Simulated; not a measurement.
# NClO2+ (doublet): energies up the ladder, part 2 of 2

The task, for NClO2+ (doublet): energies up the ladder. Charge +1. Spin multiplicity 2.

Gaussian bases.

### 8 Single point, wB97M-V/def2-TZVPP

input.yaml reads:

```yaml
crystal:
  periodic: [false, false, false]
  atoms:
    - { symbol: O, position_ang: [-1.03419932, 1.24790907, -0.00940827] }
    - { symbol: "N", position_ang: [-1.15084427, 0.14429861, -0.00316974] }
    - { symbol: O, position_ang: [-1.31071367, -0.95388507, 0.00283796] }
    - { symbol: Cl, position_ang: [1.91197726, -0.24029261, 0.00888005] }
magnetization:
  spin_polarized: true
  initial_magnetization: 1
total_charge: 1
basis:
  gaussian: { orbitals: def2-TZVPP }
hamiltonian:
  xc: { name: wB97M-V }
```

Run with:

```sh
$ dft run input.yaml --threads 4 --pin off --max-ram 10240MiB --backend cpu --events-out ev --progress --plain --runs-dir out
```

The program printed (excerpt; [...] marks lines left out):

```text
Warning: RAYON_NUM_THREADS=4 ignored (pool sized by the plan → 4); use --threads N
[...]
Functional definition: wB97M-V
[...]
  gx(w, u) = 1 - cx + cx01*u + cx10*w
  gss(w, u) = css00 + css04*u^4 + css10*w + css20*w^2 + css43*w^4*u^3
  gos(w, u) = cos00 + cos10*w + (cos20 + cos21*u)*w^2 + (cos60 + cos61*u)*w^6
[...]
      + integral(e_c_pw_mod_opposite_spin*gos(b97_w_opposite, b97_u_opposite)) + vv10(b, c)
767 factors; their error is unknown
123 factors; integrals over basis functions are off by at most 9.1e-5 eV
[...]
mean field -18092.73046759 eV, -664.8955809909 hartree, gradient 2.5e-6 eV, S^2 0.752231; 4 other end points of the search recorded, 0 dependent functions left out
reference -18092.73049528 eV, -664.8955820083 hartree; 20, 19 occupied and 115, 116 virtual orbitals, 767 factors
Total energy: -18092.73049528 eV, -664.8955820083 hartree
```

Wall time 23 s (4 threads of Intel Xeon Platinum 8223CL at 3.00GHz (Skylake/Cascade Lake), shared host); peak memory 0.53 GiB.

### 9 Single point, B2PLYP/def2-TZVPP

input.yaml, as its differences from that of step 8:

```diff
@@ -14,2 +14,2 @@
 hamiltonian:
-  xc: { name: wB97M-V }
+  xc: { name: B2PLYP }
```

Run with:

```sh
$ dft run input.yaml --threads 4 --pin off --max-ram 10240MiB --backend cpu --events-out ev --progress --plain --runs-dir out
```

The program printed (excerpt; [...] marks lines left out):

```text
Warning: RAYON_NUM_THREADS=4 ignored (pool sized by the plan → 4); use --threads N
[...]
Functional definition: B2PLYP
[...]
857 factors; integrals over basis functions are off by at most 1.2e-3 eV
[...]
mean field -18080.30140464 eV, -664.4388213521 hartree, gradient 1.3e-10 eV, S^2 0.755430; 5 other end points of the search recorded, 0 dependent functions left out
8 core orbitals not correlated: weight in the atoms' cores, before any rotation towards them, 1.000 or more for the frozen orbitals, at most 0.000 for the correlated occupied ones
reference -18080.30152670 eV, -664.4388258375 hartree; 12, 11 occupied and 115, 116 virtual orbitals, 857 factors
second order -28.61308413 eV of doubles, -0.00000000 eV of singles
Total energy: -18088.02705941 eV, -664.7227339282 hartree
```

Wall time 21 s (4 threads of Intel Xeon Platinum 8223CL at 3.00GHz (Skylake/Cascade Lake), shared host); peak memory 0.39 GiB.

### 10 Single point, LDA/def2-TZVPP

input.yaml, as its differences from that of step 9:

```diff
@@ -14,2 +14,2 @@
 hamiltonian:
-  xc: { name: B2PLYP }
+  xc: lda
```

Run with:

```sh
$ dft run input.yaml --threads 4 --pin off --max-ram 10240MiB --backend cpu --events-out ev --progress --plain --runs-dir out
```

The program printed:

```text
Warning: RAYON_NUM_THREADS=4 ignored (pool sized by the plan → 4); use --threads N
[... 1 set-up line as earlier in the session ...]
Functional definition: SPW92
  exchange = slater_x
  correlation = pw_c
751 factors; their error is unknown
mean field evaluation 1: about -18009.7281 eV, gradient 3.8e1 eV
mean field evaluation 2: about -18004.3740 eV, gradient 5.7e1 eV
mean field evaluation 4: about -18013.8519 eV, gradient 5.5e0 eV
mean field evaluation 8: about -18013.9260 eV, gradient 3.6e0 eV
mean field evaluation 16: about -18013.9757 eV, gradient 2.8e-2 eV
mean field evaluation 32: about -18013.9762 eV, gradient 8.7e-6 eV
mean field evaluation 64: about -18013.9629 eV, gradient 1.8e0 eV
mean field evaluation 96: about -18013.9709 eV, gradient 6.5e-1 eV
mean field -18013.97621125 eV, -662.0014154519 hartree, gradient 8.7e-6 eV, S^2 0.752227; 7 other end points of the search recorded, 0 dependent functions left out
reference -18013.97623382 eV, -662.0014162813 hartree; 20, 19 occupied and 115, 116 virtual orbitals, 751 factors
Total energy: -18013.97623382 eV, -662.0014162813 hartree
```

Run time: 4.3 s. Hardware: 4 threads of Intel Xeon Platinum 8223CL at 3.00GHz (Skylake/Cascade Lake), shared host; peak memory 0.27 GiB.

### 11 Single point, PBE0-D4/def2-SVP

input.yaml, as its differences from that of step 10:

```diff
@@ -12,4 +12,5 @@
 basis:
-  gaussian: { orbitals: def2-TZVPP }
+  gaussian: { orbitals: def2-SVP }
 hamiltonian:
-  xc: lda
+  xc: pbe0
+  dispersion: d4
```

Run with:

```sh
$ dft run input.yaml --threads 4 --pin off --max-ram 10240MiB --backend cpu --events-out ev --progress --plain --runs-dir out
```

The program printed:

```text
Warning: RAYON_NUM_THREADS=4 ignored (pool sized by the plan → 4); use --threads N
[... 2 set-up lines as earlier in the session ...]
  parameter a = 0.25
  parameter kappa = 0.804
  parameter beta = 0.06672455060314922
  exchange = (1 - a)*pbe_x(kappa = kappa, mu = beta*pi^2/3) + a*exact_x
  correlation = pbe_c(beta = beta)
565 factors; integrals over basis functions are off by at most 1.1e-3 eV
mean field evaluation 1: about -18070.8930 eV, gradient 2.9e1 eV
mean field evaluation 2: about -18066.9628 eV, gradient 4.7e1 eV
mean field evaluation 4: about -18073.6108 eV, gradient 3.9e-1 eV
mean field evaluation 8: about -18073.8391 eV, gradient 8.1e-2 eV
mean field evaluation 16: about -18073.8392 eV, gradient 1.8e-5 eV
mean field evaluation 32: about -18073.7854 eV, gradient 2.8e0 eV
mean field -18073.83917867 eV, -664.2013389279 hartree, gradient 5.0e-6 eV, S^2 0.752615; 4 other end points of the search recorded, 0 dependent functions left out
reference -18073.83919159 eV, -664.2013394026 hartree; 20, 19 occupied and 40, 41 virtual orbitals, 565 factors
Total energy: -18073.88110422 eV, -664.2028796634 hartree
```

Wall time 2.1 s (4 threads of Intel Xeon Platinum 8223CL at 3.00GHz (Skylake/Cascade Lake), shared host); peak memory 0.16 GiB.

### 12 Single point, PBE-D4/def2-SVP

input.yaml, as its differences from that of step 11:

```diff
@@ -14,3 +14,3 @@
 hamiltonian:
-  xc: pbe0
+  xc: pbe
   dispersion: d4
```

Run with:

```sh
$ dft run input.yaml --threads 4 --pin off --max-ram 10240MiB --backend cpu --events-out ev --progress --plain --runs-dir out
```

The program printed:

```text
Warning: RAYON_NUM_THREADS=4 ignored (pool sized by the plan → 4); use --threads N
[... 4 set-up lines as earlier in the session ...]
  exchange = pbe_x(kappa = kappa, mu = beta*pi^2/3)
[... 1 set-up line as earlier in the session ...]
653 factors; their error is unknown
mean field evaluation 1: about -18070.2221 eV, gradient 3.3e1 eV
mean field evaluation 2: about -18063.3408 eV, gradient 5.7e1 eV
mean field evaluation 4: about -18073.7625 eV, gradient 7.5e-1 eV
mean field evaluation 8: about -18073.7708 eV, gradient 2.5e-1 eV
mean field evaluation 16: about -18073.7389 eV, gradient 5.3e-5 eV
mean field evaluation 32: about -18064.8858 eV, gradient 2.2e1 eV
mean field evaluation 64: about -18073.7370 eV, gradient 4.4e-1 eV
mean field -18073.73893062 eV, -664.1976548799 hartree, gradient 8.3e-6 eV, S^2 0.753290; 6 other end points of the search recorded, 0 dependent functions left out
reference -18073.73894785 eV, -664.1976555133 hartree; 20, 19 occupied and 40, 41 virtual orbitals, 653 factors
Total energy: -18073.78812163 eV, -664.1994626164 hartree
```

Wall time 3.2 s (4 threads of Intel Xeon Platinum 8223CL at 3.00GHz (Skylake/Cascade Lake), shared host); peak memory 0.14 GiB.

### 13 Single point, CCSD(T)/def2-TZVPP

input.yaml, as its differences from that of step 12:

```diff
@@ -12,5 +12,6 @@
 basis:
-  gaussian: { orbitals: def2-SVP }
-hamiltonian:
-  xc: pbe
-  dispersion: d4
+  gaussian: { orbitals: def2-TZVPP }
+correlation:
+  method: ccsd_t
+scf:
+  omitted_lower_state_checks: [cluster_reference]
```

Run with:

```sh
$ dft run input.yaml --threads 4 --pin off --max-ram 10240MiB --backend cpu --events-out ev --progress --plain --runs-dir out
```

The program printed (excerpt; [...] marks lines left out):

```text
Warning: RAYON_NUM_THREADS=4 ignored (pool sized by the plan → 4); use --threads N
[...]
Functional definition: HF
[...]
857 factors; integrals over basis functions are off by at most 1.2e-3 eV
[...]
mean field -18048.18691206 eV, -663.2586355176 hartree, gradient 2.8e-9 eV, S^2 0.759961; 11 other end points of the search recorded, 0 dependent functions left out
8 core orbitals not correlated: weight in the atoms' cores, before any rotation towards them, 1.000 or more for the frozen orbitals, at most 0.000 for the correlated occupied ones
reference -18048.18691206 eV, -663.2586355176 hartree; 12, 11 occupied and 115, 116 virtual orbitals, 857 factors
second order -22.93321605 eV of doubles, -0.00000000 eV of singles
cycle   1  -21.49631026 eV  change     1.4e0 eV  update   1.7e-1
[...]
cycle  10  -22.67694796 eV  change   -4.1e-6 eV  update   2.7e-5
perturbative correction -1.21436126 eV, -0.0446269532 hartree
Total energy: -18072.07822127 eV, -664.1366249372 hartree
Checks for a lower state left out: cluster_reference
```

It took 35 s on 4 threads of Intel Xeon Platinum 8223CL at 3.00GHz (Skylake/Cascade Lake), shared host; peak memory 1.8 GiB.

### 14 Single point, CCSD(T)/def2-QZVPP

input.yaml, as its differences from that of step 13:

```diff
@@ -12,3 +12,3 @@
 basis:
-  gaussian: { orbitals: def2-TZVPP }
+  gaussian: { orbitals: def2-QZVPP.json }
 correlation:
```

Run with:

```sh
$ dft run input.yaml --threads 4 --pin off --max-ram 10240MiB --backend cpu --events-out ev --progress --plain --runs-dir out
```

The program printed (excerpt; [...] marks lines left out):

```text
Warning: RAYON_NUM_THREADS=4 ignored (pool sized by the plan → 4); use --threads N
[...]
[... 1 set-up line as earlier in the session ...]
[...]
1512 factors; integrals over basis functions are off by at most 7.5e-4 eV
[...]
mean field -18048.79508707 eV, -663.2809855370 hartree, gradient 2.8e-9 eV, S^2 0.760669; 11 other end points of the search recorded, 0 dependent functions left out
8 core orbitals not correlated: weight in the atoms' cores, before any rotation towards them, 1.000 or more for the frozen orbitals, at most 0.000 for the correlated occupied ones
reference -18048.79508707 eV, -663.2809855370 hartree; 12, 11 occupied and 221, 222 virtual orbitals, 1512 factors
second order -24.67602780 eV of doubles, -0.00000000 eV of singles
cycle   1  -23.00601239 eV  change     1.7e0 eV  update   1.7e-1
[...]
cycle  11  -24.21806741 eV  change    2.6e-5 eV  update   1.2e-5
perturbative correction -1.34595505 eV, -0.0494629359 hartree
Total energy: -18074.35910954 eV, -664.2204460348 hartree
Checks for a lower state left out: cluster_reference
```

Run time: 9.7 min. Hardware: 4 threads of Intel Xeon Platinum 8223CL at 3.00GHz (Skylake/Cascade Lake), shared host; peak memory 4.6 GiB.

### 15 Extrapolation to the basis-set limit

CCSD(T)/CBS estimate, frozen core: CCSD(T) correlation extrapolated, from def2-TZVPP and def2-QZVPP: mean field -18048.8789 eV, total -18075.6819 eV. The exponents are 7.88 (mean field) and 2.97 (correlation).

### 16 Geometries side by side

| level | O1–N2 (Å) | N2–O3 (Å) | rotational constants (MHz) | highest frequency (cm⁻¹) | CPU time |
| --- | --- | --- | --- | --- | --- |
| PBE0-D4/def2-TZVPP | 1.1098 | 1.1098 | 12832, 2643.7, 2192.1 | 2522 | 3.8 min |

Constants are for the commonest isotopes at the equilibrium geometry; times are CPU times of the relaxations.

### 17 Total energies

| level | energy (eV) | CPU time |
| --- | --- | --- |
| PBE-D4/def2-TZVPP | -18084.7573 | 28 s |
| r2SCAN-D4/def2-TZVPP | -18091.5716 | 80 s |
| B3LYP-D4/def2-TZVPP | -18095.1810 | 15 s |
| wB97M-V/def2-TZVPP | -18092.7305 | 87 s |
| B2PLYP/def2-TZVPP | -18088.0271 | 80 s |
| LDA/def2-TZVPP | -18013.9762 | 15 s |
| PBE0-D4/def2-SVP | -18073.8811 | 6.9 s |
| PBE-D4/def2-SVP | -18073.7881 | 11 s |
| CCSD(T)/def2-TZVPP | -18072.0782 | 2.2 min |
| CCSD(T)/def2-QZVPP | -18074.3591 | 38 min |
| CCSD(T)/CBS | -18075.6819 | - |

### 18 Results

The summary covers parts 1 to 2.

| quantity | value |
| --- | --- |
| O1–N2 at PBE0-D4/def2-TZVPP | 1.110 Å |
| N2–O3 at PBE0-D4/def2-TZVPP | 1.110 Å |
| frequencies at PBE0-D4/def2-TZVPP | 100 to 2522 cm⁻¹ |
| energy at CCSD(T)/CBS | -18075.682 eV |

In words: No mode is imaginary, so the geometry is a minimum. These totals serve in differences with atoms or fragments at the same level; alone they don't rank the methods.
